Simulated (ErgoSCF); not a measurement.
# Two attempts at C5H12O (SMILES CCC(C)(C)O)

Aim: a single-point energy of C5H12O at UCAM-B3LYP/MIDI.

The calculation is run with ErgoSCF 3.8.

3 further runs of the same task are left out: 3 set aside as unsound or not needed.

### 1 The structure to begin with

The species is C5H12O (18 atoms), meant as a singlet with charge 0. As SMILES, `CCC(C)(C)O`. The coordinates come from a GFN2-xTB relaxation. This is one conformer, not always the lowest.

Some bond lengths: C1–C2 1.522 Å, C2–C3 1.538 Å, C3–C4 1.533 Å, C3–C5 1.533 Å, C3–O6 1.424 Å, C1–H7 1.088 Å, C1–H8 1.087 Å, C1–H9 1.087 Å, C2–H10 1.091 Å, C2–H11 1.091 Å, C4–H12 1.087 Å, C4–H13 1.090 Å, C4–H14 1.086 Å, C5–H15 1.089 Å, C5–H16 1.087 Å, C5–H17 1.086 Å. Some angles: C1–C2–C3 115.8°, C2–C3–C4 111.8°, C2–C3–C5 111.8°, C2–C3–O6 104.1°, C4–C3–C5 109.8°, C4–C3–O6 109.6°, C5–C3–O6 109.6°, C1–C2–H10 109.6°, C1–C2–H11 109.6°, C3–C2–H10 107.2°.

### 2 Try one

geom.xyz reads:

```xyz
18
C5H12O
C      1.139430    -0.893850    -1.358660
C     -0.316340    -0.629270    -1.001640
C     -0.552170     0.189940     0.277900
C      0.003920    -0.518780     1.517870
C      0.046020     1.597030     0.170740
O     -1.969510     0.279980     0.375140
H      1.186210    -1.478220    -2.274890
H      1.642240    -1.455750    -0.576010
H      1.680270     0.034190    -1.524190
H     -0.802650    -0.095330    -1.820000
H     -0.841470    -1.577950    -0.878110
H     -0.409530    -1.521680     1.590580
H     -0.268080     0.032450     2.417430
H      1.086820    -0.583520     1.473370
H     -0.224030     2.186840     1.046070
H     -0.338180     2.098690    -0.714000
H      1.129160     1.552990     0.111410
H      1.139430    -0.893850    -1.258660
```

Started as:

```bash
$ ergo -m geom.xyz -e 'set_nthreads("env")' -e 'scf.max_number_of_iterations = 81' -e 'basis = "MIDI"' -e 'scf.starting_guess_disturbance = 0.1' -e 'scf.force_unrestricted = 1' -e 'scf.output_mulliken_pop = 1' -e 'scf.use_diagonalization = 1' -e 'XC.type = "Turbo"' -e 'tmpdir = "."' -e 'run "Camb3lyp"'
```

The program printed:

```text
[...]
INSC SCF_general constructor, number of basis functions: 78
[...]
INSC Energy   1 =       -136.68233596724
[...]
INDE E_LUMO =          0.02299199012
[...]
INSC Energy  19 =       -250.89025525873  ( diff     -0.000000000039563 )
[...]
RESC CONVERGED after  19 iterations.
RESC FINAL ENERGY:       -250.89025525873
RESC FINAL <S2> =          0.00000000006
[...]
INSC SCF: dipole_moment_x [atomic units] =       3.59134965
INSC SCF: dipole_moment_y [atomic units] =      -1.58691506
INSC SCF: dipole_moment_z [atomic units] =      -2.20719544
[...]
```

Run time: 96 s. Hardware: 1 thread of Intel Xeon Platinum 8259CL at 2.50GHz (Skylake/Cascade Lake), shared host; peak memory 0.27 GiB.

### 3 Reading the log

The program ended normally, but the settings are unsound, so its numbers aren't properties of the molecule.

The fault: two atoms lie on top of or far too near each other. As the program read them, the closest atoms are 0.10 Å apart, against 0.96 Å in the sound input.

### 4 Try two

Edit geom.xyz of step 2 so:

```diff
@@ -19,2 +19,2 @@
 H      1.129160     1.552990     0.111410
-H      1.139430    -0.893850    -1.258660
+H     -2.192110     0.782240     1.166990
```

Started as:

```bash
$ ergo -m geom.xyz -e 'set_nthreads(1)' -e 'basis = "MIDI"' -e 'XC.type = "Turbo"' -e 'scf.max_number_of_iterations = 80' -e 'scf.use_diagonalization = 1' -e 'scf.output_mulliken_pop = 1' -e 'scf.force_unrestricted = 1' -e 'tmpdir = "."' -e 'charge = 0' -e 'scf.starting_guess_disturbance = 0.1' -e 'run "Camb3lyp"'
```

The program printed:

```text
[...]
INSC SCF_general constructor, number of basis functions: 78
[...]
INSC Energy   1 =       -157.65466385186
[...]
INDE E_LUMO =          0.11115480506
[...]
INSC Energy  17 =       -271.21679778382  ( diff     -0.000000000017053 )
[...]
RESC CONVERGED after  17 iterations.
RESC FINAL ENERGY:       -271.21679778382
RESC FINAL <S2> =          0.00000000000
[...]
INSC SCF: dipole_moment_x [atomic units] =       0.42460380
INSC SCF: dipole_moment_y [atomic units] =       0.24405769
INSC SCF: dipole_moment_z [atomic units] =       0.40362517
[...]
```

Wall time 83 s (1 thread of Intel Xeon Platinum 8259CL at 2.50GHz (Skylake/Cascade Lake), shared host); peak memory 0.27 GiB.

### 5 What came out

Level: UCAM-B3LYP/MIDI.

| quantity | value |
| --- | --- |
| total energy | -271.21680 Eh |
| dipole moment | 1.61 D |

What this shows: The first attempt's energy was +553.113 eV off this one. Mulliken charges run from -0.56 on O6 to +0.31 on H18.
